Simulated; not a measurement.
The input, for the program:

```yaml
crystal:
  periodic: [false, false, false]
  atoms:
    - {symbol: Zr, position_ang: [0.084376, 0.005225, 1.553568]}
    - {symbol: O, position_ang: [-0.080498, 0.013599, -0.295644]}
    - {symbol: H, position_ang: [-0.003878, -0.018825, -1.257924]}
basis:
  gaussian: {orbitals: def2-SVP}
magnetization: {spin_polarized: true, initial_magnetization: 1}
hamiltonian: {xc: hf}
scf: {lower_state_search: full}
output: {forces: true, orbitals: {seedname: orbitals}}
```

```sh
$ dft run in.yaml --threads 1 --pin off --events-out ev --progress --plain --max-ram 2393MiB
```

**Question.** Roughly how long does this take on 1 thread of Intel Xeon 6975P-C, shared host, and how much host memory?

**Answer.** 6 s wall and 0.12 GiB.

```
511 factors; integrals over basis functions are off by at most 1.0e-3 eV
mean field evaluation 1: about -3312.9471 eV, gradient 2.8e1 eV
mean field evaluation 2: about -3312.9871 eV, gradient 2.8e1 eV
mean field evaluation 4: about -3316.4708 eV, gradient 2.2e0 eV
mean field evaluation 8: about -3316.6183 eV, gradient 5.3e-1 eV
mean field evaluation 16: about -3316.7332 eV, gradient 6.2e-4 eV
mean field evaluation 32: about -3316.7332 eV, gradient 1.0e-5 eV
mean field evaluation 64: about -3316.7332 eV, gradient 4.0e-5 eV
mean field evaluation 96: about -3316.7329 eV, gradient 2.7e-1 eV
mean field evaluation 128: about -3316.7270 eV, gradient 1.2e0 eV
mean field evaluation 160: about -3316.7113 eV, gradient 1.4e-1 eV
mean field evaluation 192: about -3314.3237 eV, gradient 4.6e0 eV
mean field evaluation 224: about -3316.6137 eV, gradient 5.5e-1 eV
mean field evaluation 256: about -3316.7298 eV, gradient 6.8e-2 eV
mean field evaluation 288: about -3316.7332 eV, gradient 5.6e-4 eV
mean field evaluation 320: about -3316.7332 eV, gradient 8.1e-4 eV
mean field evaluation 352: about -3316.5945 eV, gradient 5.8e-1 eV
mean field evaluation 384: about -3315.3853 eV, gradient 2.3e-1 eV
mean field evaluation 416: about -3315.4814 eV, gradient 7.2e-1 eV
mean field evaluation 448: about -3315.5330 eV, gradient 1.2e-1 eV
mean field evaluation 480: about -3316.5928 eV, gradient 2.2e0 eV
mean field evaluation 512: about -3304.0113 eV, gradient 1.9e1 eV
mean field evaluation 544: about -3314.7258 eV, gradient 3.6e0 eV
mean field evaluation 576: about -3314.9731 eV, gradient 9.0e-1 eV
mean field evaluation 608: about -3315.8468 eV, gradient 1.4e0 eV
mean field evaluation 640: about -3316.0042 eV, gradient 6.6e-2 eV
mean field evaluation 672: about -3316.2913 eV, gradient 7.3e-1 eV
mean field evaluation 704: about -3297.5005 eV, gradient 3.9e1 eV
mean field -3316.73324193 eV, -121.8876984785 hartree, gradient 2.6e-6 eV, S^2 1.202515; 14 other end points of the search recorded, 0 dependent functions left out
the calculation of the forces begins
reference -3316.73324193 eV, -121.8876984785 hartree; 11, 10 occupied and 39, 40 virtual orbitals, 511 factors
Total energy: -3316.73324193 eV, -121.8876984785 hartree
Atom 0 at     0.084376     0.005225     1.553568 Å, force     0.078263     0.005298     1.469836 eV/Å
Atom 1 at    -0.080498     0.013599    -0.295644 Å, force     0.134554    -0.075403    -2.868627 eV/Å
Atom 2 at    -0.003878    -0.018825    -1.257924 Å, force    -0.212817     0.070105     1.398791 eV/Å
Dipole moment:    -0.033038    -0.000143    -0.486834 e Å
```

Forces (eV/Å):
```
Zr   0.078  0.005  1.470
O    0.135 -0.075 -2.869
H   -0.213  0.070  1.399
```
